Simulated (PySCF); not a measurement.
Species: C3H6N2.
Numbering: `[CH3:1][N:2]([CH3:3])[C:4]#[N:5]` (hydrogens: H6, H7, H8 on C1; H9, H10, H11 on C3)

Computed with PBE0-D3(BJ)/def2-TZVP geometry optimisation, gas phase (PySCF).

(1) What internal coordinates does the optimisation give?

Results:

(1) 
```json
{"bond": "C1–N2, N2–C3", "length (pm)": "145.1", "order": "single"}
{"bond": "N2–C4", "length (pm)": "132.7", "order": "single"}
{"bond": "C4≡N5", "length (pm)": "115.7", "order": "triple"}
{"bond": "C1–H6 and 5 like bonds", "length (pm)": "109.2", "order": "single"}
```

Bonds in one row agree within 1 pm and their mean is given. Orders are formal, as drawn. A selection of angles:
```json
{"angle": "N2–C1–H6", "degrees": "108.8"}
{"angle": "N2–C1–H7", "degrees": "112.0"}
{"angle": "H6–C1–H7", "degrees": "108.8"}
{"angle": "C1–N2–C3", "degrees": "116.5"}
{"angle": "C1–N2–C4", "degrees": "117.3"}
{"angle": "N2–C4–N5", "degrees": "178.2"}
```

The C–N distances run from 1.157 Å (C4≡N5, drawn triple) to 1.452 Å (N2–C3, drawn single), a spread of 0.295 Å. Of the pairs four or more bonds apart, H6···H11 is among the closest relative to their van der Waals radii: 2.47 Å, 103 % of the sum of Bondi's values. N2 (nitrogen bonded to 3 C) has angles 117.3°, 117.2° and 116.5°, sum 351.1°, 0.24 Å off the plane of its three neighbours.

Point group: Cs (every atom within 0.08 Å of its image). No PBE0-D3(BJ)/def2-TZVP frequencies stand behind this structure, so it isn't proved a minimum.

Run time: the PBE0-D3(BJ)/def2-TZVP geometry optimisation behind this (11 atoms in its input) needed 93 s of wall time on one thread of AMD EPYC 9R45, with a peak memory of 0.73 GiB. The host was shared with other jobs, which can slow a run.
